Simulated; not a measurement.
`CCSC` + `PS` → `CSP` + `CCS`  (substitution at a C–S bond)

Computed with an electronic-structure code on PBE0-D4/def2-TZVP structures; ΔE is electronic, products minus reactants. CBS: MP2 limit from def2 TZ/QZ plus the TZ coupled-cluster correction, frozen cores. This one scheme is used for every species. Functionals use def2-TZVPP. One conformer a species, not always the lowest.

```
             level  ΔE (kcal/mol)  difference from CCSD(T)/CBS
        r2SCANh-D4            0.8                         -0.1
          BHLYP-D4            0.8                         -0.1
           r2SCANh            0.7                         -0.2
           r2SCAN0            0.8                         -0.1
         CAM-B3LYP            0.8                         -0.1
     CCSD/def2-SVP            0.6                         -0.3
  CCSD(T)/def2-SVP            0.6                         -0.3
     HF/def2-TZVPP            0.5                         -0.4
     HF/def2-QZVPP            0.5                         -0.4
SCS-MP2/def2-QZVPP            0.8                         -0.1
       CCSD(T)/CBS            0.9                            0
```

(1) What do rigid-rotor, harmonic-oscillator terms from PBE0-D4/def2-TZVP frequencies (298.15 K, 1 bar) make of the CCSD(T)/CBS value? (Best estimate.)

Largest T1 diagnostic among the species: 0.012.

## Answers

(1) Computed: ΔZPE = 0.0 kcal/mol, ΔH = +1.0 kcal/mol, ΔS = 7 J/(mol·K), ΔG = +0.5 kcal/mol.

Leaving LDA and LC-ωPBE aside and taking each functional with its dispersion term where it has one, the values, not all of them listed here, spread over 0.4 kcal/mol, from BLYP-D4 to ωB97M-V.

CCSD(T)/CBS has its own doubt, a few kJ/mol and more with outer-core shells, so smaller differences from it don't rank the levels.

Wall times of runs on species here (5 to 12 atoms): CCSD(T)/def2-SVP single point (4 runs), 0.35 to 2.4 s each; LC-wPBE/def2-TZVPP single point (4 runs), 1.1 to 2.7 s each; r2SCANh-D4/def2-TZVPP single point (4 runs), 2.3 to 5.5 s each; wB97M-V/def2-TZVPP single point (4 runs), 4.4 to 11 s each; CCSD(T)/def2-TZVPP single point (4 runs), 4.2 to 49 s each; PBE0-D4/def2-TZVP vibrational analysis (4 runs), 20 s to 2.1 min each. They ran on 2 to 4 threads of various Arm Neoverse and Intel Xeon processors. The hosts were shared, and the program was a development build.
